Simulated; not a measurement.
A run for the program: R-CCSD(T)/aug-cc-pVDZ on H2O (SMILES O).

Input:
```yaml
crystal:
  periodic: [false, false, false]
  atoms:
    - {symbol: O, position_ang: [0.01108668, -0.48708049, -0.14963057]}
    - {symbol: H, position_ang: [-0.72461800, -0.57597182, 0.46702976]}
    - {symbol: H, position_ang: [0.73591533, -0.17960363, 0.40665172]}
basis:
  gaussian:
    orbitals: aug-cc-pVDZ
magnetization: {spin_polarized: false}
correlation: {method: ccsd_t, electrons: outside_noble_gas}
scf: {lower_state_search: off}
```

It printed:

```
WARN dft: RAYON_NUM_THREADS=1 ignored (pool sized by the plan → 1); use --threads N
Functional definition: HF
these checks for a lower state are left out or cut short: stability, starts, cluster_reference, orbital_swaps, neighbouring_geometries, increment
integrals: 0.01 GiB planned
385 factors; integrals over basis functions are off by at most 7.8e-4 eV
mean field: 0.05 GiB planned
mean field evaluation 1: about -2067.3093 eV, gradient 3.3e1 eV
mean field evaluation 2: about -2067.3086 eV, gradient 3.3e1 eV
mean field evaluation 4: about -2069.1703 eV, gradient 1.5e0 eV
mean field evaluation 8: about -2069.1781 eV, gradient 5.9e-4 eV
mean field -2069.17811340 eV, -76.0408931281 hartree, gradient 1.9e-6 eV, S^2 0.000000; 0 other end points of the search recorded, 0 dependent functions left out
1 core orbitals not correlated
reference -2069.17811340 eV, -76.0408931281 hartree; 4, 4 occupied and 36, 36 virtual orbitals, 385 factors
second order -5.98664640 eV of doubles, -0.00000000 eV of singles
coupled cluster: 0.06 GiB planned
cycle   1  -6.04245492 eV  change   -5.6e-2 eV  update   5.2e-2
cycle   2  -6.16338350 eV  change   -1.2e-1 eV  update   1.4e-2
cycle   3  -6.19966193 eV  change   -3.6e-2 eV  update   7.1e-3
cycle   4  -6.19706344 eV  change    2.6e-3 eV  update   1.2e-3
cycle   5  -6.19678509 eV  change    2.8e-4 eV  update   4.0e-4
cycle   6  -6.19690401 eV  change   -1.2e-4 eV  update   1.1e-4
cycle   7  -6.19685992 eV  change    4.4e-5 eV  update   3.4e-5
cycle   8  -6.19684972 eV  change    1.0e-5 eV  update   9.7e-6
cycle   9  -6.19684982 eV  change   -9.7e-8 eV  update   3.4e-6
perturbative correction -0.14321536 eV, -0.0052630674 hartree
Total energy: -2075.51817858 eV, -76.2738862261 hartree
Checks for a lower state left out: stability, starts, cluster_reference, orbital_swaps, neighbouring_geometries, increment
```

The calculation finished and met its thresholds.

Cost: about 0.24 core-seconds (a rough figure).
